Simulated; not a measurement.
Geometry (Å), basis def2-TZVP:
```xyz
5

C     -0.27482    -0.13876     0.01670
C      0.97326     0.15673    -0.02721
Cl    -0.91009    -1.74613     0.01212
H     -1.04292     0.62206    -0.00686
H      1.36360     1.13412     0.01637
```

Output of a run of the program:

```
Functional definition: B3LYP
integrals: 0.03 GiB planned
711 factors; their error is unknown
mean field: 0.31 GiB planned
mean field evaluation 1: about -14621.3565 eV, gradient 5.4e1 eV
mean field evaluation 2: about -14582.4209 eV, gradient 1.1e2 eV
mean field evaluation 4: about -14628.3201 eV, gradient 1.3e1 eV
mean field evaluation 8: about -14628.7285 eV, gradient 1.3e-1 eV
mean field evaluation 16: about -14628.7555 eV, gradient 1.5e-4 eV
mean field -14628.75549253 eV, -537.5968486238 hartree, gradient 4.6e-5 eV, S^2 0.000000; 0 other end points of the search recorded, 0 dependent functions left out
the calculation of the forces begins
reference -14628.75568745 eV, -537.5968557870 hartree; 16, 16 occupied and 95, 95 virtual orbitals, 711 factors
relax step   1: F+E_penalty+E_count = -14628.90208518 eV  Δ(F+E_penalty+E_count) = +0.000e0 eV  max|allowed force component| = 2.946e0 eV/Å  Δτ_max = 0.0000 Å  (28 SCF iters, accepted)
these checks for a lower state are left out or cut short: starts, cluster_reference, orbital_swaps, neighbouring_geometries, increment
integrals: 0.03 GiB planned
711 factors; their error is unknown
mean field: 0.31 GiB planned
mean field -14629.00844038 eV, -537.6061442857 hartree, gradient 1.3e-5 eV, S^2 0.000000; 0 other end points of the search recorded, 0 dependent functions left out
the calculation of the forces begins
reference -14629.00863684 eV, -537.6061515056 hartree; 16, 16 occupied and 95, 95 virtual orbitals, 711 factors
relax step   2: F+E_penalty+E_count = -14629.15402047 eV  Δ(F+E_penalty+E_count) = -2.519e-1 eV  max|allowed force component| = 2.618e0 eV/Å  Δτ_max = 0.0809 Å  (31 SCF iters, accepted)
these checks for a lower state are left out or cut short: starts, cluster_reference, orbital_swaps, neighbouring_geometries, increment
integrals: 0.03 GiB planned
711 factors; their error is unknown
mean field: 0.31 GiB planned
mean field evaluation 32: about -14629.1464 eV, gradient 1.5e-5 eV
mean field -14629.14638300 eV, -537.6112135838 hartree, gradient 1.5e-5 eV, S^2 0.000000; 0 other end points of the search recorded, 0 dependent functions left out
the calculation of the forces begins
reference -14629.14658434 eV, -537.6112209827 hartree; 16, 16 occupied and 95, 95 virtual orbitals, 711 factors
relax step   3: F+E_penalty+E_count = -14629.29050365 eV  Δ(F+E_penalty+E_count) = -1.365e-1 eV  max|allowed force component| = 1.580e0 eV/Å  Δτ_max = 0.1276 Å  (37 SCF iters, accepted)
these checks for a lower state are left out or cut short: starts, cluster_reference, orbital_swaps, neighbouring_geometries, increment
integrals: 0.03 GiB planned
711 factors; their error is unknown
mean field: 0.31 GiB planned
mean field -14629.11040461 eV, -537.6098914022 hartree, gradient 1.3e-5 eV, S^2 0.000000; 0 other end points of the search recorded, 0 dependent functions left out
the calculation of the forces begins
reference -14629.11060374 eV, -537.6098987201 hartree; 16, 16 occupied and 95, 95 virtual orbitals, 711 factors
relax step   4: F+E_penalty+E_count = -14629.25712563 eV  Δ(F+E_penalty+E_count) = +3.338e-2 eV  max|allowed force component| = 8.926e-1 eV/Å  Δτ_max = 0.1438 Å  (38 SCF iters, rejected (line search))
these checks for a lower state are left out or cut short: starts, cluster_reference, orbital_swaps, neighbouring_geometries, increment
integrals: 0.03 GiB planned
711 factors; their error is unknown
mean field: 0.31 GiB planned
mean field -14629.24909485 eV, -537.6149881746 hartree, gradient 1.9e-5 eV, S^2 0.000000; 0 other end points of the search recorded, 0 dependent functions left out
the calculation of the forces begins
reference -14629.24929637 eV, -537.6149955804 hartree; 16, 16 occupied and 95, 95 virtual orbitals, 711 factors
relax step   5: F+E_penalty+E_count = -14629.39362977 eV  Δ(F+E_penalty+E_count) = -1.031e-1 eV  max|allowed force component| = 6.572e-1 eV/Å  Δτ_max = 0.0712 Å  (31 SCF iters, accepted)
these checks for a lower state are left out or cut short: starts, cluster_reference, orbital_swaps, neighbouring_geometries, increment
integrals: 0.03 GiB planned
711 factors; their error is unknown
mean field: 0.31 GiB planned
[...]
these checks for a lower state are left out or cut short: starts, cluster_reference, orbital_swaps, neighbouring_geometries, increment
integrals: 0.03 GiB planned
711 factors; their error is unknown
mean field: 0.30 GiB planned
mean field -14629.46955710 eV, -537.6230900126 hartree, gradient 1.2e-5 eV, S^2 0.000000; 0 other end points of the search recorded, 0 dependent functions left out
the calculation of the forces begins
reference -14629.46977512 eV, -537.6230980250 hartree; 16, 16 occupied and 95, 95 virtual orbitals, 711 factors
relax step  10: F+E_penalty+E_count = -14629.60563866 eV  Δ(F+E_penalty+E_count) = -1.283e-1 eV  max|allowed force component| = 3.170e0 eV/Å  Δτ_max = 0.1952 Å  (38 SCF iters, accepted)
these checks for a lower state are left out or cut short: starts, cluster_reference, orbital_swaps, neighbouring_geometries, increment
integrals: 0.03 GiB planned
711 factors; their error is unknown
mean field: 0.29 GiB planned
mean field -14629.68373150 eV, -537.6309607768 hartree, gradient 2.7e-5 eV, S^2 0.000000; 0 other end points of the search recorded, 0 dependent functions left out
the calculation of the forces begins
reference -14629.68395511 eV, -537.6309689942 hartree; 16, 16 occupied and 95, 95 virtual orbitals, 711 factors
relax step  11: F+E_penalty+E_count = -14629.81114926 eV  Δ(F+E_penalty+E_count) = -2.055e-1 eV  max|allowed force component| = 3.530e0 eV/Å  Δτ_max = 0.1954 Å  (37 SCF iters, accepted)
these checks for a lower state are left out or cut short: starts, cluster_reference, orbital_swaps, neighbouring_geometries, increment
integrals: 0.03 GiB planned
711 factors; their error is unknown
mean field: 0.29 GiB planned
mean field evaluation 96: about -14630.0122 eV, gradient 4.7e-3 eV
mean field -14630.04052006 eV, -537.6440725144 hartree, gradient 1.2e-5 eV, S^2 0.000000; 0 other end points of the search recorded, 0 dependent functions left out
the calculation of the forces begins
reference -14630.04074565 eV, -537.6440808050 hartree; 16, 16 occupied and 95, 95 virtual orbitals, 711 factors
relax step  12: F+E_penalty+E_count = -14630.15781611 eV  Δ(F+E_penalty+E_count) = -3.467e-1 eV  max|allowed force component| = 1.780e0 eV/Å  Δτ_max = 0.1988 Å  (37 SCF iters, accepted)
these checks for a lower state are left out or cut short: starts, cluster_reference, orbital_swaps, neighbouring_geometries, increment
integrals: 0.03 GiB planned
711 factors; their error is unknown
mean field: 0.28 GiB planned
mean field -14630.43512898 eV, -537.6585741249 hartree, gradient 1.2e-5 eV, S^2 0.000000; 0 other end points of the search recorded, 0 dependent functions left out
the calculation of the forces begins
reference -14630.43534748 eV, -537.6585821546 hartree; 16, 16 occupied and 95, 95 virtual orbitals, 711 factors
relax step  13: F+E_penalty+E_count = -14630.54458862 eV  Δ(F+E_penalty+E_count) = -3.868e-1 eV  max|allowed force component| = 1.066e0 eV/Å  Δτ_max = 0.2000 Å  (35 SCF iters, accepted)
these checks for a lower state are left out or cut short: starts, cluster_reference, orbital_swaps, neighbouring_geometries, increment
integrals: 0.03 GiB planned
711 factors; their error is unknown
mean field: 0.28 GiB planned
mean field -14630.61740870 eV, -537.6652727809 hartree, gradient 1.2e-5 eV, S^2 0.000000; 0 other end points of the search recorded, 0 dependent functions left out
the calculation of the forces begins
reference -14630.61762808 eV, -537.6652808432 hartree; 16, 16 occupied and 95, 95 virtual orbitals, 711 factors
relax step  14: F+E_penalty+E_count = -14630.72308786 eV  Δ(F+E_penalty+E_count) = -1.785e-1 eV  max|allowed force component| = 5.973e-1 eV/Å  Δτ_max = 0.2000 Å  (37 SCF iters, accepted)
these checks for a lower state are left out or cut short: starts, cluster_reference, orbital_swaps, neighbouring_geometries, increment
integrals: 0.03 GiB planned
711 factors; their error is unknown
mean field: 0.28 GiB planned
mean field -14630.73254404 eV, -537.6695039268 hartree, gradient 1.3e-5 eV, S^2 0.000000; 0 other end points of the search recorded, 0 dependent functions left out
the calculation of the forces begins
reference -14630.73276432 eV, -537.6695120218 hartree; 16, 16 occupied and 95, 95 virtual orbitals, 711 factors
relax step  15: F+E_penalty+E_count = -14630.83681360 eV  Δ(F+E_penalty+E_count) = -1.137e-1 eV  max|allowed force component| = 6.475e-1 eV/Å  Δτ_max = 0.1946 Å  (37 SCF iters, accepted)
these checks for a lower state are left out or cut short: starts, cluster_reference, orbital_swaps, neighbouring_geometries, increment
integrals: 0.03 GiB planned
711 factors; their error is unknown
mean field: 0.28 GiB planned
mean field evaluation 128: about -14630.7711 eV, gradient 1.2e-3 eV
mean field -14630.79850511 eV, -537.6719279512 hartree, gradient 1.3e-5 eV, S^2 0.000000; 0 other end points of the search recorded, 0 dependent functions left out
the calculation of the forces begins
reference -14630.79872084 eV, -537.6719358792 hartree; 16, 16 occupied and 95, 95 virtual orbitals, 711 factors
relax step  16: F+E_penalty+E_count = -14630.90382576 eV  Δ(F+E_penalty+E_count) = -6.701e-2 eV  max|allowed force component| = 5.933e-1 eV/Å  Δτ_max = 0.1948 Å  (37 SCF iters, accepted)
these checks for a lower state are left out or cut short: starts, cluster_reference, orbital_swaps, neighbouring_geometries, increment
integrals: 0.03 GiB planned
711 factors; their error is unknown
mean field: 0.28 GiB planned
mean field -14630.85536916 eV, -537.6740176666 hartree, gradient 1.2e-5 eV, S^2 0.000000; 0 other end points of the search recorded, 0 dependent functions left out
the calculation of the forces begins
reference -14630.85558908 eV, -537.6740257488 hartree; 16, 16 occupied and 95, 95 virtual orbitals, 711 factors
relax step  17: F+E_penalty+E_count = -14630.96141958 eV  Δ(F+E_penalty+E_count) = -5.759e-2 eV  max|allowed force component| = 1.707e-1 eV/Å  Δτ_max = 0.1997 Å  (35 SCF iters, accepted)
these checks for a lower state are left out or cut short: starts, cluster_reference, orbital_swaps, neighbouring_geometries, increment
integrals: 0.03 GiB planned
711 factors; their error is unknown
mean field: 0.28 GiB planned
mean field -14630.85854824 eV, -537.6741344957 hartree, gradient 1.2e-5 eV, S^2 0.000000; 0 other end points of the search recorded, 0 dependent functions left out
the calculation of the forces begins
reference -14630.85876676 eV, -537.6741425261 hartree; 16, 16 occupied and 95, 95 virtual orbitals, 711 factors
relax step  18: F+E_penalty+E_count = -14630.96642499 eV  Δ(F+E_penalty+E_count) = -5.005e-3 eV  max|allowed force component| = 7.317e-1 eV/Å  Δτ_max = 0.1374 Å  (38 SCF iters, accepted)
these checks for a lower state are left out or cut short: starts, cluster_reference, orbital_swaps, neighbouring_geometries, increment
integrals: 0.03 GiB planned
711 factors; their error is unknown
mean field: 0.28 GiB planned
mean field -14630.86610546 eV, -537.6744122184 hartree, gradient 1.2e-5 eV, S^2 0.000000; 0 other end points of the search recorded, 0 dependent functions left out
the calculation of the forces begins
reference -14630.86632410 eV, -537.6744202533 hartree; 16, 16 occupied and 95, 95 virtual orbitals, 711 factors
relax step  19: F+E_penalty+E_count = -14630.97330995 eV  Δ(F+E_penalty+E_count) = -6.885e-3 eV  max|allowed force component| = 1.937e-2 eV/Å  Δτ_max = 0.0218 Å  (31 SCF iters, accepted)
these checks for a lower state are left out or cut short: starts, cluster_reference, orbital_swaps, neighbouring_geometries, increment
integrals: 0.03 GiB planned
711 factors; their error is unknown
mean field: 0.28 GiB planned
mean field evaluation 160: about -14630.8666 eV, gradient 1.7e-4 eV
mean field -14630.86656252 eV, -537.6744290150 hartree, gradient 1.2e-5 eV, S^2 0.000000; 0 other end points of the search recorded, 0 dependent functions left out
the calculation of the forces begins
reference -14630.86678130 eV, -537.6744370550 hartree; 16, 16 occupied and 95, 95 virtual orbitals, 711 factors
relax step  20: F+E_penalty+E_count = -14630.97344747 eV  Δ(F+E_penalty+E_count) = -1.375e-4 eV  max|allowed force component| = 1.748e-2 eV/Å  Δτ_max = 0.0097 Å  (33 SCF iters, accepted)
these checks for a lower state are left out or cut short: starts, cluster_reference, orbital_swaps, neighbouring_geometries, increment
integrals: 0.03 GiB planned
711 factors; their error is unknown
mean field: 0.28 GiB planned
mean field -14630.86656617 eV, -537.6744291492 hartree, gradient 1.2e-5 eV, S^2 0.000000; 0 other end points of the search recorded, 0 dependent functions left out
the calculation of the forces begins
reference -14630.86678495 eV, -537.6744371892 hartree; 16, 16 occupied and 95, 95 virtual orbitals, 711 factors
relax step  21: F+E_penalty+E_count = -14630.97345307 eV  Δ(F+E_penalty+E_count) = -5.600e-6 eV  max|allowed force component| = 1.463e-3 eV/Å  Δτ_max = 0.0011 Å  (33 SCF iters, accepted)
integrals: 0.03 GiB planned
711 factors; their error is unknown
mean field: 0.28 GiB planned
mean field evaluation 192: about -14630.8666 eV, gradient 1.5e-4 eV
mean field -14630.86656617 eV, -537.6744291492 hartree, gradient 1.2e-5 eV, S^2 0.000000; 1 other end points of the search recorded, 0 dependent functions left out
the calculation of the forces begins
reference -14630.86678495 eV, -537.6744371892 hartree; 16, 16 occupied and 95, 95 virtual orbitals, 711 factors
Total energy: -14630.97367185 eV, -537.6783652103 hartree
Atom 0 at     0.154952     0.131704     0.000666 Å, force    -0.000510     0.000086     0.000030 eV/Å
Atom 1 at     1.028625     0.959792    -0.007209 Å, force     0.001463     0.000769    -0.000215 eV/Å
Atom 2 at    -2.229446    -2.127720     0.023817 Å, force    -0.000037    -0.000023    -0.000150 eV/Å
Atom 3 at    -0.644295    -0.625632     0.008052 Å, force    -0.000016    -0.000223     0.000294 eV/Å
Atom 4 at     1.799195     1.689869    -0.014215 Å, force    -0.000900    -0.000609     0.000041 eV/Å
Dipole moment:     0.850206     0.805625    -0.008155 e Å
```

**Question.** Write an input that produces this run.

**Answer.** One answer among several that fit: 
Input:
```yaml
crystal:
  periodic: [false, false, false]
  atoms:
    - {symbol: C, position_ang: [-0.27481744, -0.13875654, 0.01669748]}
    - {symbol: C, position_ang: [0.97326252, 0.15672882, -0.02721302]}
    - {symbol: Cl, position_ang: [-0.91009463, -1.74612950, 0.01212277]}
    - {symbol: H, position_ang: [-1.04291931, 0.62205508, -0.00686460]}
    - {symbol: H, position_ang: [1.36359848, 1.13411550, 0.01636717]}
basis:
  gaussian:
    orbitals: def2-TZVP
hamiltonian:
  xc: b3lyp
  dispersion: d3bj
total_charge: -1
relax: {f_tol: 0.002, max_steps: 150}
```
